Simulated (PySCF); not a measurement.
Screening by computed properties: pick the candidate that meets the target.

Species are written as SMILES; each is one conformer at its optimised geometry, gas phase, non-relativistic unless stated. Electronic properties by PySCF.

Dipoles, sizes and rotational constants follow the conformer. The torsions of the flexible species, by atom-mapped SMILES:
- `[CH2:1]=[CH:2]/[CH:3]=[CH:4]\[B:5]([Cl:6])[Cl:7]`: C1–C2–C3–C4 180°, C3–C4–B5–Cl6 -179°
- `[SiH3:1][NH:2][SiH2:3][PH2:4]`: Si1–N2–Si3–P4 131°, H–P4–Si3–N2 -177°, H–P4–Si3–N2 -82°
- `[CH3:1][C:2]#[N+:3][AlH2-:4][c:5]1[cH:6][cH:7][cH:8][cH:9][cH:10]1`: N3–Al4–C5–C6 -89°
- `[OH:1][NH:2][c:3]1[cH:4][cH:5][cH:6][cH:7][cH:8]1`: O1–N2–C3–C4 24°, H–O1–N2–C3 -117°
- `[N:1]#[C:2][GeH2:3][O:4][SiH3:5]`: C2–Ge3–O4–Si5 -18°

Question: Wanted: smallest rotational constant between 2 GHz and 4 GHz (PBE0-D3(BJ)/def2-SVP) and static isotropic polarisability below 110 au (CAM-B3LYP/def2-SVPD), at PBE0-D3(BJ)/def2-SVP geometries. Which candidate meets both?
A. `O=C1C=CC=C1`
B. `ClB1OCCO1`
C. `CC#[N+][AlH2-][c]1ccccc1`
D. `C=C/C=C\B(Cl)Cl`
E. `C1=NCCO1`
F. `[SiH3]N[SiH2]P`

Answer: A. Computed values:
```
                 species  smallest rotational constant  static isotropic polarisability
CC#[N+][AlH2-][c]1ccccc1                     0.522 GHz                         129.1 au
         C=C/C=C\B(Cl)Cl                     0.711 GHz                         100.8 au
          [SiH3]N[SiH2]P                     1.160 GHz                          91.1 au
               ClB1OCCO1                     1.610 GHz                          54.7 au
             O=C1C=CC=C1                     2.667 GHz                          57.1 au
                C1=NCCO1                     4.440 GHz                          43.8 au
```

Question: Wanted: electronic spatial extent ⟨r²⟩ about the centre of nuclear charge between 1000 bohr² and 2000 bohr² (CAM-B3LYP/def2-SVPD) and HOMO–LUMO gap above 8.1 eV (CAM-B3LYP/def2-SVPD), at PBE0-D3(BJ)/def2-SVP geometries. Which candidate meets both?
A. `C=C/C=C\B(Cl)Cl`
B. `ONc1ccccc1`
C. `[SiH3]N[SiH2]P`
D. `C1=NCCO1`
E. `C1C(=O)C=CC=1`
F. `CC#[N+][AlH2-][c]1ccccc1`
G. `O1CCOB1Cl`

Answer: C. Computed values:
| species | electronic spatial extent ⟨r²⟩ about the centre of nuclear charge | HOMO–LUMO gap |
| --- | --- | --- |
| C1=NCCO1 | 315 bohr² | 9.98 eV |
| C1C(=O)C=CC=1 | 459 bohr² | 6.72 eV |
| O1CCOB1Cl | 704 bohr² | 10.60 eV |
| ONc1ccccc1 | 965 bohr² | 8.18 eV |
| [SiH3]N[SiH2]P | 1019 bohr² | 9.17 eV |
| C=C/C=C\B(Cl)Cl | 1476 bohr² | 7.11 eV |
| CC#[N+][AlH2-][c]1ccccc1 | 2281 bohr² | 8.07 eV |

Question: Wanted: vertical ionisation energy below 8.3 eV (ΔSCF CAM-B3LYP/def2-SVPD) and lowest singlet excitation below 6 eV (TDDFT CAM-B3LYP/def2-SVPD), at PBE0-D3(BJ)/def2-SVP geometries. Which candidate meets both?
A. `O=C1C=CC=C1`
B. `c1(ccccc1)NO`
C. `[AlH2-]([N+]#CC)[c]1ccccc1`
D. `O1C=NCC1`
E. `ClB1OCCO1`
F. `C=C/C=C\B(Cl)Cl`
G. `N#[C][GeH2][O][SiH3]`

Answer: B. Computed values:
```
                   species  vertical ionisation energy  lowest singlet excitation
              c1(ccccc1)NO                     8.06 eV                    4.98 eV
[AlH2-]([N+]#CC)[c]1ccccc1                     8.46 eV                    5.32 eV
           C=C/C=C\B(Cl)Cl                     9.29 eV                    4.69 eV
               O=C1C=CC=C1                     9.42 eV                    2.98 eV
                  O1C=NCC1                     9.72 eV                    6.53 eV
                 ClB1OCCO1                    10.92 eV                    7.42 eV
      N#[C][GeH2][O][SiH3]                    11.14 eV                    6.66 eV
```

Question: Wanted: lowest triplet excitation (Tamm–Dancoff) below 3 eV (TDA CAM-B3LYP/def2-SVPD) and dipole moment below 3.3 D (CAM-B3LYP/def2-SVPD), at PBE0-D3(BJ)/def2-SVP geometries. Which candidate meets both?
A. `N#[C][GeH2][O][SiH3]`
B. `C1=NCCO1`
C. `ClB1OCCO1`
D. `[SiH3]N[SiH2]P`
E. `C=C/C=C\B(Cl)Cl`
F. `c1cccc(NO)c1`
G. `CC#[N+][AlH2-][c]1ccccc1`

Answer: E. Computed values:
```
                 species  lowest triplet excitation (Tamm–Dancoff)  dipole moment
         C=C/C=C\B(Cl)Cl                                   2.66 eV         2.81 D
            c1cccc(NO)c1                                   3.89 eV         1.12 D
CC#[N+][AlH2-][c]1ccccc1                                   4.02 eV         8.35 D
                C1=NCCO1                                   4.69 eV         1.79 D
          [SiH3]N[SiH2]P                                   5.50 eV         0.26 D
    N#[C][GeH2][O][SiH3]                                   5.80 eV         3.12 D
               ClB1OCCO1                                   7.23 eV         3.57 D
```

Wall time of the runs with 10 to 20 atoms in the input: PBE0-D3(BJ)/def2-SVP geometry optimisation (6 runs), 16 s to 10 min each; TDDFT CAM-B3LYP/def2-SVPD (8 runs), 36 s to 6.4 min each. They ran on one thread of Arm Neoverse V1 or Arm Neoverse V2 (where recorded). This isn't a like-for-like benchmark. Some hosts were shared, so the times are rough.
